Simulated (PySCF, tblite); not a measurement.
# P₂H₂: deprotonation, part 2 of 2

tblite 0.8.0 and PySCF 2.14.0. Atoms count from 0. The steps go on from the part before.

## Step 16: Deprotonation: CCSD(T)/ma-def2-TZVP

This step combines the energies above: geometries from PBE0-D3(BJ)/ma-def2-SVP, zero-point and thermal terms from PBE0-D3(BJ)/ma-def2-SVP.

Job settings and geometry (Å):

```
{"job": {"kind": "ac", "geom": {"xc": "PBE0", "basis": "ma-def2-SVP", "d3": "d3bj", "grid": 1}, "hess": 1, "level": {"xc": "CCSD(T)", "basis": "ma-def2-TZVP"}}, "charge": 0, "multiplicity": 1}
P     -1.020271     0.700081     0.016022
P      1.018494     0.717787     0.005825
H     -1.246900    -0.714719    -0.027598
H      1.269072    -0.692920    -0.040083
```

Output (the driver's rows laid out field by field):

```text
deprotonation site by site, CCSD(T)/ma-def2-TZVP // PBE0-D3(BJ)/ma-def2-SVP

row 1
  formula                 HP2
  charge                  -1
  multiplicity            1
  smiles                  [P-]=P
  kept                    yes
  pieces                  1
  point_group             Cs
  atom                    0
  element                 P
  electronic              1494.01
  enthalpy                1474.63
  free_energy             1442.12
  share_gas               1.0
```

Wall time 12 s (1 thread of INTEL XEON PLATINUM 8581C at 2.30GHz, shared host).

Energy needed to remove a proton (kJ/mol, gas phase, 298 K for the thermal columns):

```tsv
site	product	electronic	enthalpy	free energy
P0	[P-]=P	1494.0	1474.6	1442.1
```

## Step 17: Single point (P₂H₂): wavefunction

Geometry: PBE0-D3(BJ)/ma-def2-SVP.

Job settings and geometry (Å):

```
{"job": {"kind": "sp", "xc": "MP2", "basis": "ma-def2-TZVP", "grid": 2}, "charge": 0, "multiplicity": 1}
P     -1.020271     0.700081     0.016022
P      1.018494     0.717787     0.005825
H     -1.246900    -0.714719    -0.027598
H      1.269072    -0.692920    -0.040083
```

Level: wavefunction single point, frozen core, gas phase.

Output:

```text
final grid: 34600 points
cycle   1  E = -682.6051196797  dE = -9.247e-02  |g| = 2.045e-01  |ddm| = 1.516e+00
cycle   2  E = -682.6242126803  dE = -1.909e-02  |g| = 7.071e-02  |ddm| = 2.182e-01
cycle   3  E = -682.6264702218  dE = -2.258e-03  |g| = 2.427e-02  |ddm| = 9.122e-02
cycle   4  E = -682.6269209531  dE = -4.507e-04  |g| = 4.319e-03  |ddm| = 4.198e-02
cycle   5  E = -682.6269387999  dE = -1.785e-05  |g| = 1.135e-03  |ddm| = 8.862e-03
cycle   6  E = -682.6269397300  dE = -9.301e-07  |g| = 3.476e-04  |ddm| = 1.812e-03
cycle   7  E = -682.6269398408  dE = -1.108e-07  |g| = 9.328e-05  |ddm| = 7.951e-04
cycle   8  E = -682.6269398495  dE = -8.719e-09  |g| = 3.033e-05  |ddm| = 2.456e-04
converged SCF energy = -682.6269398495
E(HF, exact integrals) = -682.6269633593
E(MP2) = -682.9139422208
```

Run time: 1.3 s. Hardware: 1 thread of INTEL XEON PLATINUM 8581C at 2.30GHz, shared host.

## Step 18: Single point (P₂H−, [P-]=P, multiplicity 1): wavefunction

Geometry: PBE0-D3(BJ)/ma-def2-SVP.

Job settings and geometry (Å):

```
{"job": {"kind": "sp", "xc": "MP2", "basis": "ma-def2-TZVP", "grid": 2}, "charge": -1, "multiplicity": 1}
P     -1.039492     0.760038     0.018491
P      0.985481     0.693954    -0.021200
H      1.345010    -0.733760    -0.041280
```

Method: wavefunction single point, frozen core, gas phase.

Output:

```text
final grid: 29224 points
cycle   1  E = -682.0242402131  dE = -1.405e-01  |g| = 2.340e-01  |ddm| = 1.530e+00
cycle   2  E = -682.0479629817  dE = -2.372e-02  |g| = 1.374e-01  |ddm| = 5.963e-01
cycle   3  E = -682.0548166446  dE = -6.854e-03  |g| = 3.546e-02  |ddm| = 2.011e-01
cycle   4  E = -682.0557586339  dE = -9.420e-04  |g| = 1.314e-02  |ddm| = 7.837e-02
cycle   5  E = -682.0559227516  dE = -1.641e-04  |g| = 5.430e-03  |ddm| = 3.317e-02
cycle   6  E = -682.0559647867  dE = -4.204e-05  |g| = 2.961e-03  |ddm| = 1.710e-02
cycle   7  E = -682.0559809345  dE = -1.615e-05  |g| = 8.882e-04  |ddm| = 1.542e-02
cycle   8  E = -682.0559825601  dE = -1.626e-06  |g| = 2.458e-04  |ddm| = 4.975e-03
cycle   9  E = -682.0559826571  dE = -9.707e-08  |g| = 7.856e-05  |ddm| = 1.197e-03
cycle  10  E = -682.0559826682  dE = -1.103e-08  |g| = 2.532e-05  |ddm| = 5.761e-04
cycle  11  E = -682.0559826693  dE = -1.127e-09  |g| = 9.384e-06  |ddm| = 2.753e-04
converged SCF energy = -682.0559826693
E(HF, exact integrals) = -682.0559570637
E(MP2) = -682.3499370811
```

Run time: 0.92 s. Hardware: 1 thread of INTEL XEON PLATINUM 8581C at 2.30GHz, shared host.

## Step 19: Deprotonation: MP2/ma-def2-TZVP

This step combines the energies above: geometries from PBE0-D3(BJ)/ma-def2-SVP, zero-point and thermal terms from PBE0-D3(BJ)/ma-def2-SVP.

Job settings and geometry (Å):

```
{"job": {"kind": "ac", "geom": {"xc": "PBE0", "basis": "ma-def2-SVP", "d3": "d3bj", "grid": 1}, "hess": 1, "level": {"xc": "MP2", "basis": "ma-def2-TZVP"}}, "charge": 0, "multiplicity": 1}
P     -1.020271     0.700081     0.016022
P      1.018494     0.717787     0.005825
H     -1.246900    -0.714719    -0.027598
H      1.269072    -0.692920    -0.040083
```

Output (the driver's rows laid out field by field):

```text
deprotonation site by site, MP2/ma-def2-TZVP // PBE0-D3(BJ)/ma-def2-SVP

row 1
  formula                 HP2
  charge                  -1
  multiplicity            1
  smiles                  [P-]=P
  kept                    yes
  pieces                  1
  point_group             Cs
  atom                    0
  element                 P
  electronic              1480.8
  enthalpy                1461.41
  free_energy             1428.91
  share_gas               1.0
```

Wall time 2.3 s (1 thread of INTEL XEON PLATINUM 8581C at 2.30GHz, shared host).

Energy needed to remove a proton (kJ/mol, gas phase, 298 K for the thermal columns):

```tsv
site	product	electronic	enthalpy	free energy
P0	[P-]=P	1480.8	1461.4	1428.9
```

## Step 20: Single point (P₂H₂): HF/ma-def2-TZVP

Geometry: PBE0-D3(BJ)/ma-def2-SVP.

Job settings and geometry (Å):

```
{"job": {"kind": "sp", "xc": "HF", "basis": "ma-def2-TZVP", "grid": 2}, "charge": 0, "multiplicity": 1}
P     -1.020271     0.700081     0.016022
P      1.018494     0.717787     0.005825
H     -1.246900    -0.714719    -0.027598
H      1.269072    -0.692920    -0.040083
```

Output:

```text
final grid: 34600 points
cycle   1  E = -682.6051196797  dE = -9.247e-02  |g| = 2.045e-01  |ddm| = 1.516e+00
cycle   2  E = -682.6242126803  dE = -1.909e-02  |g| = 7.071e-02  |ddm| = 2.182e-01
cycle   3  E = -682.6264702218  dE = -2.258e-03  |g| = 2.427e-02  |ddm| = 9.122e-02
cycle   4  E = -682.6269209531  dE = -4.507e-04  |g| = 4.319e-03  |ddm| = 4.198e-02
cycle   5  E = -682.6269387999  dE = -1.785e-05  |g| = 1.135e-03  |ddm| = 8.862e-03
cycle   6  E = -682.6269397300  dE = -9.301e-07  |g| = 3.476e-04  |ddm| = 1.812e-03
cycle   7  E = -682.6269398408  dE = -1.108e-07  |g| = 9.328e-05  |ddm| = 7.951e-04
cycle   8  E = -682.6269398495  dE = -8.719e-09  |g| = 3.033e-05  |ddm| = 2.456e-04
converged SCF energy = -682.6269398495
```

Run time: 0.26 s. Hardware: 1 thread of INTEL XEON PLATINUM 8581C at 2.30GHz, shared host.

## Step 21: Single point (P2H−, [P-]=P, multiplicity 1): HF/ma-def2-TZVP

Geometry: PBE0-D3(BJ)/ma-def2-SVP.

Job settings and geometry (Å):

```
{"job": {"kind": "sp", "xc": "HF", "basis": "ma-def2-TZVP", "grid": 2}, "charge": -1, "multiplicity": 1}
P     -1.039492     0.760038     0.018491
P      0.985481     0.693954    -0.021200
H      1.345010    -0.733760    -0.041280
```

Output:

```text
final grid: 29224 points
cycle   1  E = -682.0242402131  dE = -1.405e-01  |g| = 2.340e-01  |ddm| = 1.530e+00
cycle   2  E = -682.0479629817  dE = -2.372e-02  |g| = 1.374e-01  |ddm| = 5.963e-01
cycle   3  E = -682.0548166446  dE = -6.854e-03  |g| = 3.546e-02  |ddm| = 2.011e-01
cycle   4  E = -682.0557586339  dE = -9.420e-04  |g| = 1.314e-02  |ddm| = 7.837e-02
cycle   5  E = -682.0559227516  dE = -1.641e-04  |g| = 5.430e-03  |ddm| = 3.317e-02
cycle   6  E = -682.0559647867  dE = -4.204e-05  |g| = 2.961e-03  |ddm| = 1.710e-02
cycle   7  E = -682.0559809345  dE = -1.615e-05  |g| = 8.882e-04  |ddm| = 1.542e-02
cycle   8  E = -682.0559825601  dE = -1.626e-06  |g| = 2.458e-04  |ddm| = 4.975e-03
cycle   9  E = -682.0559826571  dE = -9.707e-08  |g| = 7.856e-05  |ddm| = 1.197e-03
cycle  10  E = -682.0559826682  dE = -1.103e-08  |g| = 2.532e-05  |ddm| = 5.761e-04
cycle  11  E = -682.0559826693  dE = -1.127e-09  |g| = 9.384e-06  |ddm| = 2.753e-04
converged SCF energy = -682.0559826693
```

Run time: 0.25 s. Hardware: 1 thread of INTEL XEON PLATINUM 8581C at 2.30GHz, shared host.

## Step 22: Deprotonation: HF/ma-def2-TZVP

This step combines the energies above: geometries from PBE0-D3(BJ)/ma-def2-SVP, zero-point and thermal terms from PBE0-D3(BJ)/ma-def2-SVP.

Job settings and geometry (Å):

```
{"job": {"kind": "ac", "geom": {"xc": "PBE0", "basis": "ma-def2-SVP", "d3": "d3bj", "grid": 1}, "hess": 1, "level": {"xc": "HF", "basis": "ma-def2-TZVP"}}, "charge": 0, "multiplicity": 1}
P     -1.020271     0.700081     0.016022
P      1.018494     0.717787     0.005825
H     -1.246900    -0.714719    -0.027598
H      1.269072    -0.692920    -0.040083
```

Output (the driver's rows laid out field by field):

```text
deprotonation site by site, HF/ma-def2-TZVP // PBE0-D3(BJ)/ma-def2-SVP

row 1
  formula                 HP2
  charge                  -1
  multiplicity            1
  smiles                  [P-]=P
  kept                    yes
  pieces                  1
  point_group             Cs
  atom                    0
  element                 P
  electronic              1499.05
  enthalpy                1479.67
  free_energy             1447.16
  share_gas               1.0
```

Run time: 0.59 s. Hardware: 1 thread of INTEL XEON PLATINUM 8581C at 2.30GHz, shared host.

Energy needed to remove a proton (kJ/mol, gas phase, 298 K for the thermal columns):

```tsv
site	product	electronic	enthalpy	free energy
P0	[P-]=P	1499.0	1479.7	1447.2
```

## Step 23: Results

What follows sums up all 2 parts.

```
                                                                  quantity                   value
                                 strongest single infrared mode (GFN2-xTB)   2218 cm⁻¹, 292 km/mol
                                              zero-point energy (GFN2-xTB)           10.3 kcal/mol
                                                               point group                     C2v
                                      rotational constants (main isotopes)  129.57, 7.48, 7.07 GHz
potential on the surface of density 0.002 e/bohr³, 1st and 99th percentile      -0.49 V and 0.81 V
                       ΔH of deprotonation, P0 (wB97X-D3(BJ)/ma-def2-TZVP)           1485.6 kJ/mol
                            ΔH of deprotonation, P0 (CCSD(T)/ma-def2-TZVP)           1474.6 kJ/mol
                                ΔH of deprotonation, P0 (MP2/ma-def2-TZVP)           1461.4 kJ/mol
                                 ΔH of deprotonation, P0 (HF/ma-def2-TZVP)           1479.7 kJ/mol
```

All 6 modes are real, so the xTB geometry is a minimum. The strongest single mode, at 2218 cm⁻¹, moves mainly H3 and H2. GFN2-xTB is a fitted tight-binding method: band positions and strengths are rough. Its intensities can rank the bands wrongly. Relaxing lowered the energy by 0.022 eV in 3 steps; the close pair that moved most is P1–H3, from 1.402 to 1.434 Å (PBE0/ma-def2-SVP). At wB97X/ma-def2-TZVP, counted by nearest atom on the grid, the HOMO lies on P0, P1 about 45 % each, the LUMO on P0, P1 about 42 % each; H2, H3 about 8 % each. The ΔH of deprotonation at P0 is 1485.6 kJ/mol at wB97X-D3(BJ)/ma-def2-TZVP; zero-point and thermal terms move it by -19.4 kJ/mol from the electronic value.

Hardware used for the timed runs behind this: one thread of Intel Xeon Platinum 8581C. The machines were shared with other jobs.
